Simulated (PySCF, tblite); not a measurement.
Complex of methanol and 2 × ammonia

A gas-phase complex of methanol and 2 × ammonia; neutral, singlet. The structure comes from a short search (6 tight-binding starts) and was relaxed by PBE0-D3(BJ)/def2-SVPD; another way of binding may lie lower. No frequency run checks that it is a minimum.

Parts: 1 = methanol (CO), atoms 1–6; 2 = ammonia (N), atoms 7–10; 3 = ammonia (N), atoms 11–14.

| atom | part | x (Å) | y (Å) | z (Å) |
| --- | --- | --- | --- | --- |
| C1 | 1 | -0.101 | 0.179 | -0.276 |
| O2 | 1 | 0.658 | -0.898 | 0.192 |
| H3 | 1 | 0.301 | 0.600 | -1.215 |
| H4 | 1 | -0.167 | 1.000 | 0.464 |
| H5 | 1 | -1.123 | -0.174 | -0.475 |
| H6 | 1 | 1.556 | -0.571 | 0.433 |
| N7 | 2 | 3.019 | -0.003 | 1.344 |
| H8 | 2 | 3.298 | 0.973 | 1.348 |
| H9 | 2 | 2.583 | -0.220 | 2.247 |
| H10 | 2 | 3.862 | -0.561 | 1.256 |
| N11 | 3 | 0.863 | -1.071 | 3.232 |
| H12 | 3 | 0.901 | -1.981 | 3.682 |
| H13 | 3 | 0.167 | -0.523 | 3.729 |
| H14 | 3 | 0.520 | -1.211 | 2.278 |

| contact | kind (by geometry) | distance (Å) | angle (°) |
| --- | --- | --- | --- |
| H6···N7 | hydrogen bond | 1.815 | 164 |
| H14···O2 | hydrogen bond | 2.114 | 151 |
| H9···N11 | hydrogen bond | 2.157 | 146 |

Interaction energies are complex less parts, with the parts frozen as they stand in it; counterpoise-corrected, in kcal/mol (PySCF).

Question: Give the interaction energy at each level run.

Answer: 
```tsv
level	interaction	superposition error removed
wB97M-D3(BJ)/def2-TZVPD	-14.36	-0.47
PBE0-D3(BJ)/def2-TZVPD	-15.60	-0.41
RI-MP2/def2-TZVPD	-13.04	-1.83
```

Question: What holds them together? Decompose the wB97M-D3(BJ)/def2-TZVPD energy: frozen parts, their antisymmetrised product, then relaxation.

Answer: electrostatic -28.7, Pauli repulsion +30.4, orbital relaxation -13.5, dispersion correction -3.0 kcal/mol, which sum to the value before the counterpoise correction; the Pauli term holds the exchange-correlation of the frozen density too. Of the attraction, 64 % is electrostatic, 30 % is orbital relaxation, 7 % is dispersion correction.

Question: Are the pair energies additive?

Answer: The pairs sum to -12.37 kcal/mol (1–2 -6.4, 1–3 -3.0, 2–3 -3.0); the rest of -1.99 is a many-body strengthening.

The parts were also relaxed and run alone, at the levels used for the complex: shieldings by PBE0/pcSseg-2; core levels by delta-SCF with SCAN, pcX-2 on the ionised atom and pcseg-1 elsewhere, spin-free X2C.

Values alone: O2–H6 bond (Å): 0.960; shielding of H6 (ppm): 31.77; shielding of N7 (ppm): 262.5; shielding of H14 (ppm): 31.49; shielding of O2 (ppm): 328.4; O2 1s core level (eV): 539.00; N7 1s core level (eV): 405.54; N11 1s core level (eV): 405.54.

Question: How do these values change when the complex forms?

Answer: 
```
              property   alone  in the complex  change
        O2–H6 bond (Å)   0.960           0.986  +0.026
 shielding of H6 (ppm)   31.77           24.26   -7.52
 shielding of N7 (ppm)   262.5           247.9   -14.6
shielding of H14 (ppm)   31.49           28.58   -2.90
 shielding of O2 (ppm)   328.4           314.1   -14.3
 O2 1s core level (eV)  539.00          537.46   -1.54
 N7 1s core level (eV)  405.54          405.22   -0.33
N11 1s core level (eV)  405.54          405.01   -0.53
```

Cost: on one thread of Arm Neoverse V1, PBE0/pcSseg-2 NMR shielding in PySCF, 38 s. The hosts were shared with other jobs, which can slow a run.
